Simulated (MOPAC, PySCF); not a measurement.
C₂H₄O₂, SMILES `OC(C)=O` (O–C–O–H torsion 0°), neutral singlet in the gas phase. 

Cartesian coordinates (Å):
```xyz
8

C     -0.9633    -0.0454     0.0287
C      0.4963     0.3066    -0.0566
O      0.9572     1.4158    -0.2313
O      1.2849    -0.8003     0.0895
H     -1.1794    -0.5149     0.9986
H     -1.5667     0.8584    -0.0938
H     -1.2185    -0.7782    -0.7496
H      2.2083    -0.4791     0.0213
```
Charge 0, spin multiplicity 1.

All levels are single points at this geometry (PBE-D3(BJ)/def2-TZVPD); Pople sets use spherical d functions. Orbital energies aren't observables, and empty levels follow the basis.

AM1 in MOPAC gives gap (eV) = 12.67.

Question: Estimate the gap (eV) from each of these levels: PBE-D3(BJ)/def2-TZVPD in PySCF; B3LYP/3-21G in PySCF; B3LYP/6-31G* in PySCF; M06-2X/6-31G* in PySCF; SVWN5/6-31G* in PySCF.

Answer: 
```
level                           gap (eV)
------------------------------  --------
PBE-D3(BJ)/def2-TZVPD in PySCF      5.32
B3LYP/3-21G in PySCF                7.66
B3LYP/6-31G* in PySCF               7.70
M06-2X/6-31G* in PySCF             11.08
SVWN5/6-31G* in PySCF               5.33
```
